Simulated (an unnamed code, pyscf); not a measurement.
`[BH2][OH]` + `[NH3]` -> `[BH2][OH]` + `[NH3]`, a four-centre exchange on the singlet surface: B–H, H–N broken, B–H, H–N formed. Optimised with ωB97X-D3(BJ)/def2-SVP in PySCF. Wave-function energies: unnamed code, frozen core, RHF or UHF references. In kJ/mol, from the separated reactants. The products are the same species as the reactants, so the reaction energy is zero by definition at every level.

Cost: rough CPU time of the saddle's run relative to CCSD(T)/cc-pV(D+d)Z, from one job on a shared machine, with the HF step and its search for lower states.

```json
[
 {"level": "r²SCAN/def2-TZVP", "barrier": "338.86", "reaction energy": "0.00", "cost": "–"},
 {"level": "PBE0-D3(BJ)/def2-TZVP", "barrier": "329.12", "reaction energy": "0.00", "cost": "–"},
 {"level": "CCSD(T)/cc-pV(D+d)Z", "barrier": "352.67", "reaction energy": "0.00", "cost": "1"},
 {"level": "CCSDT(Q)/cc-pV(D+d)Z", "barrier": "350.81", "reaction energy": "0.00", "cost": "200"},
 {"level": "CCSD(T)/cc-pV(T+d)Z", "barrier": "350.89", "reaction energy": "0.00", "cost": "13"},
 {"level": "CCSD(T)/cc-pV(Q+d)Z", "barrier": "351.50", "reaction energy": "0.00", "cost": "–"}
]
```

In cc-pV(D+d)Z, going from CCSD(T) to CCSDT(Q) shifts the barrier by -1.87 and the reaction energy by 0.00 kJ/mol. With HF in the quadruple-zeta basis and the correlation energy extrapolated as X⁻³ from X = 3, 4, CCSD(T) gives 351.56 and 0.00; adding the double-zeta shift gives ΔE‡ = 349.69 and ΔE = 0.00 kJ/mol, without core correlation, relativity or geometry relaxation at these levels. On the reactant side the descent ends in a bound adduct (not fully relaxed), 40.02 kJ/mol under the separated species and 394.85 kJ/mol under the saddle at ωB97X-D3(BJ)/def2-TZVP. On the product side the descent ends in a bound adduct (not fully relaxed), 39.71 kJ/mol under the separated species and 394.54 kJ/mol under the saddle at ωB97X-D3(BJ)/def2-TZVP. The same reactants have a lower exit, to H₂B–NH₂ + H₂O (barrier +47.63 kJ/mol at ωB97M-D3(BJ), against +344.40 kJ/mol here). One saddle was located; it need not be the lowest between these sides.
